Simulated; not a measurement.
Program: an electronic-structure code.

input.yaml

```yaml
crystal:
  periodic: [false, false, false]
  atoms:
    - { symbol: Cl, position_ang: [0.098152, 0.776017, -2.581084] }
    - { symbol: C, position_ang: [-0.013257, -0.10302, 0.349973] }
    - { symbol: Cl, position_ang: [-0.081899, -0.664471, 2.132886] }
    - { symbol: H, position_ang: [0.91442, 0.440733, 0.20816] }
    - { symbol: H, position_ang: [-0.870746, 0.536136, 0.169514] }
    - { symbol: H, position_ang: [-0.04677, -0.985395, -0.279448] }
total_charge: -1
basis:
  gaussian: { orbitals: "6-31G*" }
hamiltonian:
  xc: b3lyp
  dispersion: d4
md:
  timestep: 0.5
  n_steps: 25
  ensemble: nvt_langevin
  temperature: 500.0
  initial_velocities: maxwell_boltzmann
  seed: 547372
  friction: 0.005
  masses: [{ species: Cl, mass: 0.0 }]
scf:
  lower_state_search: "off"
```

Launched with:

```bash
$ dft run input.yaml --threads 1 --pin off --max-ram 2048MiB --backend cpu --events-out ev --progress --plain --runs-dir out
```

Problem. What does the program answer?

Solution. The program refused the input.

```
Error: invalid value for `md.masses[].mass`: must be finite and > 0; got 0 u
```

Time and hardware: the B3LYP-D4/6-31G* dynamics run behind this (6 atoms in its input) lasted 0.01 s of wall time on one thread of Arm Neoverse V1. The host was shared with other jobs. The program was a development build.
